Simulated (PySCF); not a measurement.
Bonding in 3-methylfuran

3-methylfuran, C5H6O.
Atom-mapped SMILES: `[CH3:1][c:2]1[cH:3][cH:4][o:5][cH:6]1` (hydrogens: H7, H8, H9 on C1; H10 on C3; H11 on C4; H12 on C6)

Geometry (GFN2-xTB, Å), atoms numbered from 1 in this order:
```xyz
12
C5H6O angstrom
C     -1.748   -0.099   -0.032
C     -0.271    0.072    0.006
C      0.711   -0.949   -0.135
C      1.917   -0.332   -0.036
O      1.761    0.988    0.156
C      0.435    1.224    0.180
H     -2.242    0.862    0.088
H     -2.057   -0.538   -0.979
H     -2.074   -0.764    0.768
H      0.530   -1.994   -0.287
H      2.920   -0.707   -0.083
H      0.120    2.238    0.328
```

Bond orders from the PBE0/pcSseg-1 density (PySCF). Isolated species at its GFN2-xTB geometry, gas phase.

Problem. Where do the orders between heavy atoms depart from those drawn in the SMILES?

Solution. The largest departure is 0.435, at O5–C6 (drawn aromatic, 1.065), counting aromatic bonds as 1.5. The bonds drawn aromatic range from 1.06 to 1.61.

Problem. Set the Mayer orders of the bonds between heavy atoms beside their lengths.

Solution. 
```
 bond  drawn as  length (Å)  Mayer order
C1–C2    single       1.488        1.061
C2–C3  aromatic       1.423        1.252
C3–C4  aromatic       1.358        1.602
C4–O5  aromatic       1.342        1.089
O5–C6  aromatic       1.346        1.065
C6–C2  aromatic       1.362        1.612
```

Bonds between the same two heavy elements. C–C: lowest C1–C2 (1.061, 1.488 Å), highest C6–C2 (1.612, 1.362 Å). C–O: lowest O5–C6 (1.065, 1.346 Å), highest C4–O5 (1.089, 1.342 Å).

Problem. And the bonds to hydrogen?

Solution. C–H: 0.95 to 1.01 (6 bonds).

Problem. Sum the orders of all bonds at each heavy atom with more than one neighbour and set the sums beside the valence in the SMILES.

Solution. C1 3.916 (drawn 4), C2 3.925 (drawn 4), C3 3.861 (drawn 4), C4 3.673 (drawn 4), O5 2.154 (drawn 2), C6 3.674 (drawn 4). Orders between atoms that aren't bonded are not in these sums.

Mayer orders depend on the basis set.

The PBE0/pcSseg-1 NMR shielding run behind this (12 atoms in its input) took 12 s on one thread (processor not recorded).
